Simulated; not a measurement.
Job for the program: R-CCSD(T)/aug-cc-pVDZ on C2H2 (SMILES C#C) with ghost functions, monomers drawn apart or pushed together.

Input:
```yaml
crystal:
  periodic: [false, false, false]
  atoms:
    - {symbol: C, position_ang: [0.53634921, 0.04168888, -0.21938464]}
    - {symbol: C, position_ang: [0.05303610, 0.00578378, 0.87660521]}
    - {symbol: H, position_ang: [0.96403451, 0.07326800, -1.19150030]}
    - {symbol: H, position_ang: [-0.37419022, -0.02476966, 1.85746947]}
basis:
  gaussian:
    orbitals: aug-cc-pVDZ
    ghost_atoms:
      - {symbol: C, position_ang: [-0.61325496, 1.40363172, 5.19643303]}
      - {symbol: O, position_ang: [-0.89053194, 0.08095457, 4.78074447]}
      - {symbol: C, position_ang: [-0.03258922, -0.86901761, 5.38126889]}
      - {symbol: H, position_ang: [0.41043920, 1.69745404, 4.93329730]}
      - {symbol: H, position_ang: [-0.74290508, 1.51229859, 6.27998009]}
      - {symbol: H, position_ang: [-1.31569313, 2.05915162, 4.68466241]}
      - {symbol: H, position_ang: [1.01672004, -0.67519943, 5.12648164]}
      - {symbol: H, position_ang: [-0.31696118, -1.84909664, 5.00230057]}
      - {symbol: H, position_ang: [-0.13683941, -0.86066447, 6.47294116]}
magnetization: {spin_polarized: false}
correlation: {method: ccsd_t, electrons: outside_noble_gas}
scf: {lower_state_search: off}
```

Program output:

```
WARN dft: RAYON_NUM_THREADS=1 ignored (pool sized by the plan → 1); use --threads N
Functional definition: HF
these checks for a lower state are left out or cut short: stability, starts, cluster_reference, orbital_swaps, neighbouring_geometries, increment
integrals: 0.67 GiB planned
1529 factors; integrals over basis functions are off by at most 1.0e-3 eV
mean field: 0.43 GiB planned
mean field evaluation 1: about -2089.0877 eV, gradient 2.3e1 eV
mean field evaluation 2: about -2089.0879 eV, gradient 2.3e1 eV
mean field evaluation 4: about -2090.6073 eV, gradient 1.6e0 eV
mean field evaluation 8: about -2090.6174 eV, gradient 4.9e-5 eV
mean field -2090.61738681 eV, -76.8287718941 hartree, gradient 1.2e-6 eV, S^2 0.000000; 0 other end points of the search recorded, 0 dependent functions left out
2 core orbitals not correlated
reference -2090.61738681 eV, -76.8287718941 hartree; 5, 5 occupied and 180, 180 virtual orbitals, 1529 factors
second order -7.14366015 eV of doubles, -0.00000000 eV of singles
coupled cluster: 2.11 GiB planned
cycle   1  -7.29074993 eV  change   -1.5e-1 eV  update   6.6e-2
cycle   2  -7.52298047 eV  change   -2.3e-1 eV  update   2.2e-2
cycle   3  -7.57826231 eV  change   -5.5e-2 eV  update   1.1e-2
cycle   4  -7.58401930 eV  change   -5.8e-3 eV  update   3.2e-3
cycle   5  -7.58525223 eV  change   -1.2e-3 eV  update   7.7e-4
cycle   6  -7.58534306 eV  change   -9.1e-5 eV  update   2.0e-4
cycle   7  -7.58540186 eV  change   -5.9e-5 eV  update   5.1e-5
cycle   8  -7.58542892 eV  change   -2.7e-5 eV  update   1.8e-5
cycle   9  -7.58542713 eV  change    1.8e-6 eV  update   5.3e-6
perturbative correction -0.33156371 eV, -0.0121847417 hartree
Total energy: -2098.53437766 eV, -77.1197159412 hartree
Checks for a lower state left out: stability, starts, cluster_reference, orbital_swaps, neighbouring_geometries, increment
```

The run converged.

Cost: about 40 core-seconds (a rough figure).
